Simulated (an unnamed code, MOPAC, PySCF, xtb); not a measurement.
Noncovalent pair: C2H4 (SMILES C=C) (first 6 atoms) with CH2O (SMILES C=O); geometry from B3LYP-D3(BJ)/def2-TZVP, rigid monomers moved along the line of their centres of mass till C2···C7 is 5.84 Å.
(charge 0, multiplicity 1):
```xyz
10

C     -0.64136    -0.46970     0.31486
C      0.20910     0.54510     0.24642
H     -0.35364    -1.42339     0.74033
H     -1.65579    -0.38898    -0.05692
H     -0.07440     1.49796    -0.18426
H      1.22467     0.46002     0.61345
C      0.27236     0.03209     6.06668
O      1.16467    -0.68215     6.43137
H      0.42942     1.10353     5.83936
H     -0.76332    -0.33582     5.93883
```

Interaction energies are E(AB) − E(A) − E(B) at the monomers' geometry in the complex; basis-set methods are counterpoise corrected. Rows marked so take none.

Frozen-core correlation. CBS: X⁻³ extrapolation of the correlation energy, Hartree–Fock from the larger set. Rows in 6-31G*, STO-3G carry no dispersion term and start afresh at each structure (6-31G* with six Cartesian d functions). MP2/6-31G* freezes PySCF's default core. The state that PM7 reach isn't checked; PM7 holds dispersion and hydrogen-bond terms.

Programs: the unnamed code with Gaussian orbitals; MOPAC for PM7 (differences of heats of formation); PySCF for 6-31G* rows, STO-3G rows, the dispersion terms; xtb for the GFN methods. Values without a source in brackets are computed.

```
level                                                     interaction energy (meV)
--------------------------------------------------------  ------------------------
GFN-FF                                                                        -4.8
PM7                                                                           -9.9
HF/STO-3G (no counterpoise)                                                   -1.8
HF/6-31G*                                                                     -7.5
r2SCAN-D4/def2-TZVPPD                                                         -9.1
wB97M-V/def2-TZVPPD                                                           -9.8
MP2/6-31G*                                                                     ___
MP2/aug-cc-pVDZ                                                               -9.2
MP2/CBS(aug-cc-pVDZ, aug-cc-pVTZ) + ΔCCSD(T)/aug-cc-pVDZ                      -9.3
```

### Question
Some entries are withheld; supply them.

### Answer

- MP2/6-31G*, interaction energy (meV): -6.7
